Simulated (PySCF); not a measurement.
Isomers of C5H6O, mass 82.042 u with the commonest isotopes. Theory: wB97X-D/def2-SVPD in PySCF (dipole) on a GFN2-xTB geometry, gas phase. One conformer each, none proved a minimum here; rigid rotors.

**Question.** Order these by radius of gyration √(Σ m r²/M), smallest first.
A. 4H-pyran (`C1=COC=CC1`)
B. `[CH:1]#[C:2]/[CH:3]=[CH:4]/[O:5][CH3:6]` with C3–C4–O5–C6 0°
C. `Cc1ccoc1`

**Answer.** A (1.494 Å), C (1.570 Å), B (2.031 Å).

**Question.** Order these by rotational constant C, largest first.
A. `Cc1ccoc1`
B. 4H-pyran (`C1OC=CCC=1`)
C. `[CH:1]#[C:2]/[CH:3]=[CH:4]/[O:5][CH3:6]` with C3–C4–O5–C6 0°

**Answer.** B (2783 MHz), A (2520 MHz), C (1500 MHz).

**Question.** Order these by rotational constant A, largest first.
A. `[CH:1]#[C:2]/[CH:3]=[CH:4]/[O:5][CH3:6]` with C3–C4–O5–C6 0°
B. `CC1=COC=C1`
C. `C1=COC=CC1` (4H-pyran)

**Answer.** A (18113 MHz), B (9052 MHz), C (5783 MHz).

| SMILES | point group | Ia (u·Å²) | Ib (u·Å²) | Ic (u·Å²) | κ | μa (D) | μb (D) | μc (D) |
| --- | --- | --- | --- | --- | --- | --- | --- | --- |
| Cc1ccoc1 | Cs | 55.83 | 147.84 | 200.54 | -0.72 | 0.87 | 0.45 | 0.00 |
| C#C/C=C/OC | Cs | 27.90 | 312.28 | 336.97 | -0.99 | 1.31 | 0.93 | 0.00 |
| C1=COC=CC1 | C2v | 87.39 | 97.35 | 181.62 | 0.61 | 1.01 | 0.00 | 0.00 |

Time and hardware: 3 timed runs behind this (TDDFT wB97X-D/def2-SVPD; inputs of 12 atoms) needed 18 to 24 s of wall time each, on one thread (processor not recorded).
